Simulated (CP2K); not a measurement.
# MNDO run of [S2]−

What is the energy change on altering one bond length of [S2]− at MNDO? Input form: an ASE script.

The calculation is run with CP2K 2026.2.

2 further runs of the same task are left out: 1 that didn't finish, 1 set aside as unsound or not needed.

## 1. The system as given

[S2]−: 2 atoms, total charge -1, spin state doublet. The shape is that of a GFN2-xTB optimisation.

Bond lengths: S1–S2 1.977 Å.

## 2. Energy and forces at MNDO

Contents of calc.py:

```python
import numpy as np
from ase import Atoms
from ase.calculators.cp2k import CP2K

atoms = Atoms(['S', 'S'],
              positions=[(0.678550, -0.576410, -0.430000),
                         (-0.678550, 0.576410, 0.430000)])
atoms.set_cell([13.4, 13.2, 12.9])
atoms.center()
template = """
&FORCE_EVAL
  METHOD QS
  &DFT
    CHARGE -1
    MULTIPLICITY 2
    UKS T
    &QS
      METHOD MNDO
      EPS_DEFAULT 1.0E-10
      &SE
        &COULOMB
          CUTOFF [angstrom] 50
          RC_RANGE [angstrom] 0
        &END COULOMB
        &EXCHANGE
          CUTOFF [angstrom] 50
          RC_RANGE [angstrom] 0
        &END EXCHANGE
      &END SE
    &END QS
    &POISSON
      PERIODIC NONE
      POISSON_SOLVER ANALYTIC
    &END POISSON
    &SCF
      SCF_GUESS ATOMIC
      EPS_SCF 1.0E-06
      MAX_SCF 80
      ADDED_MOS 8
      &DIAGONALIZATION
        ALGORITHM STANDARD
      &END DIAGONALIZATION
      &MIXING
        METHOD DIRECT_P_MIXING
        ALPHA 0.4
      &END MIXING
    &END SCF
    &PRINT
      &MOMENTS
        PERIODIC F
        REFERENCE COM
        MAX_MOMENT 1
      &END MOMENTS
      &MO ON
        ENERGIES T
        OCCUPATION_NUMBERS T
        NDIGITS 6
        &EACH
          QS_SCF 0
        &END EACH
        ADD_LAST NUMERIC
      &END MO
      &HIRSHFELD OFF
      &END HIRSHFELD
    &END PRINT
  &END DFT
  &SUBSYS
  &END SUBSYS
&END FORCE_EVAL
"""
cp2k = CP2K(command="cp2k.psmp -s", label="molecule", inp=template, basis_set=None, basis_set_file=None, potential_file=None, pseudo_potential=None, xc=None, cutoff=None, max_scf=None, charge=None, uks=False,
            force_eval_method=None, print_level="LOW", poisson_solver=None, stress_tensor=False)
atoms.calc = cp2k
e = atoms.get_potential_energy()
f = atoms.get_forces()
print(f"energy = {e:.6f} eV")
print("forces (eV/angstrom):")
for s, v in zip(atoms.get_chemical_symbols(), f):
    print(f"{s:2s} {v[0]:10.5f} {v[1]:10.5f} {v[2]:10.5f}")
```

On the command line:

```
$ OMP_NUM_THREADS=1 python calc.py
```

The log of the run:

```text
energy = -457.579463 eV
forces (eV/angstrom):
S    -3.13951    2.66693    1.98952
S     3.13951   -2.66693   -1.98952
```

molecule.out, shortened:

```text
CP2K| version string:                                       CP2K version 2026.2
[...]
 GLOBAL| Method name                                                        CP2K
[...]
 GLOBAL| Run type                                                   ENERGY_FORCE
[...]
 *** WARNING in qs_kind_types.F:2264 :: Information provided in the input ***
 *** file regarding BASIS for KIND <S> will be ignored!                   ***
[...]
 *** WARNING in qs_environment.F:2191 :: More ADDED_MOs requested for beta ***
[... 2 lines left out ...]
 *** WARNING in qs_environment.F:2210 :: More added MOs requested than     ***
[... 2 lines left out ...]
 *** warning.                                                              ***
[...]
  *** SCF run converged in    10 steps ***
[...]
 SE_DIPOLE| Moment [Debye]         -0.00000000      -0.00000000       0.00000000
 SE_DIPOLE| Derivative [a.u.]       0.00000000       0.00000000       0.00000000
 ENERGY| Total FORCE_EVAL ( QS ) energy [hartree]            -16.815736578676518
[...]
```

Wall time 1.4 s (1 thread of Intel Xeon 6975P-C (Granite Rapids), shared host); peak memory 0.18 GiB.

## 3. The distorted shape at the same level

Contents of run.py:

```python
import numpy as np
from ase import Atoms
from ase.calculators.cp2k import CP2K

atoms = Atoms(['S', 'S'],
              positions=[(0.542836, -0.461124, -0.343997),
                         (-0.678550, 0.576410, 0.430000)])
atoms.set_cell([13.2, 13.0, 12.8])
atoms.center()
inp = """
&FORCE_EVAL
 METHOD QUICKSTEP
 &DFT
  CHARGE -1
  MULTIPLICITY 2
  UKS T
  ! Quickstep
  &QS
   METHOD MNDO
   EPS_DEFAULT 1.0E-10
   &SE
    &COULOMB
     CUTOFF [angstrom] 50
     RC_RANGE [angstrom] 0
    &END COULOMB
    &EXCHANGE
     CUTOFF [angstrom] 50
     RC_RANGE [angstrom] 0
    &END EXCHANGE
   &END SE
  &END QS
  &POISSON
   PERIODIC NONE
   POISSON_SOLVER ANALYTIC
  &END POISSON
  &SCF
   SCF_GUESS ATOMIC
   EPS_SCF 1.0E-06
   MAX_SCF 80
   ADDED_MOS 8
   &DIAGONALIZATION
    ALGORITHM STANDARD
   &END DIAGONALIZATION
   &MIXING
    METHOD DIRECT_P_MIXING
    ALPHA 0.4
   &END MIXING
  &END SCF
  &PRINT
   &MOMENTS
    PERIODIC F
    REFERENCE COM
    MAX_MOMENT 1
   &END MOMENTS
   &MO ON
    ENERGIES T
    OCCUPATION_NUMBERS T
    NDIGITS 6
    &EACH
     QS_SCF 0
    &END EACH
    ADD_LAST NUMERIC
   &END MO
   &HIRSHFELD OFF
   &END HIRSHFELD
  &END PRINT
 &END DFT
 &SUBSYS
 &END SUBSYS
&END FORCE_EVAL
"""
calculator = CP2K(command="cp2k.psmp -s", label="qs", inp=inp, basis_set=None, basis_set_file=None, potential_file=None, pseudo_potential=None, xc=None, cutoff=None, max_scf=None, charge=None, uks=False,
            force_eval_method=None, print_level="LOW", poisson_solver=None, stress_tensor=False)
atoms.calc = calculator
print("E / eV:", round(atoms.get_potential_energy(), 6))
forces = atoms.get_forces()
print(np.array2string(forces, precision=5, suppress_small=True))
print("largest force / (eV/A): %.4f" % np.linalg.norm(forces, axis=1).max())
```

On the command line:

```
$ OMP_NUM_THREADS=1 python run.py
```

The log of the run:

```text
E / eV: -457.918838
[[ 1.47617 -1.25397 -0.93546]
 [-1.47617  1.25397  0.93546]]
largest force / (eV/A): 2.1510
```

qs.out, shortened:

```text
CP2K| version string:                                       CP2K version 2026.2
[...]
 GLOBAL| Method name                                                        CP2K
[...]
 GLOBAL| Run type                                                   ENERGY_FORCE
[...]
 *** WARNING in qs_kind_types.F:2264 :: Information provided in the input ***
 *** file regarding BASIS for KIND <S> will be ignored!                   ***
[...]
 *** WARNING in qs_environment.F:2191 :: More ADDED_MOs requested for beta ***
[... 2 lines left out ...]
 *** WARNING in qs_environment.F:2210 :: More added MOs requested than     ***
[... 2 lines left out ...]
 *** warning.                                                              ***
[...]
  *** SCF run converged in    10 steps ***
[...]
 SE_DIPOLE| Moment [Debye]         -0.00000000       0.00000000       0.00000000
 SE_DIPOLE| Derivative [a.u.]       0.00000000       0.00000000       0.00000000
 ENERGY| Total FORCE_EVAL ( QS ) energy [hartree]            -16.828208385066866
[...]
```

It took 1.3 s on 1 thread of Intel Xeon 6975P-C (Granite Rapids), shared host; peak memory 0.18 GiB.

## 4. Summary of results

Level: MNDO.

```
                                                         quantity          value
                                        first shape: total energy   -16.81574 Eh
                  first shape: HOMO energy (highest over α and β)       -2.11 eV
                   first shape: LUMO energy (lowest over α and β)        4.99 eV
                                   first shape: heat of formation   4.7 kcal/mol
                                    distorted shape: total energy   -16.82821 Eh
              distorted shape: HOMO energy (highest over α and β)       -1.69 eV
               distorted shape: LUMO energy (lowest over α and β)        5.61 eV
                               distorted shape: heat of formation  -3.1 kcal/mol
energy change with the S1–S2 bond shortened from 1.977 to 1.780 Å      -0.339 eV
```

In words: With the S1–S2 bond shortened from 1.977 to 1.780 Å the energy falls by 0.34 eV (7.8 kcal/mol). The first shape isn't relaxed at this level, so the change isn't measured from a minimum.
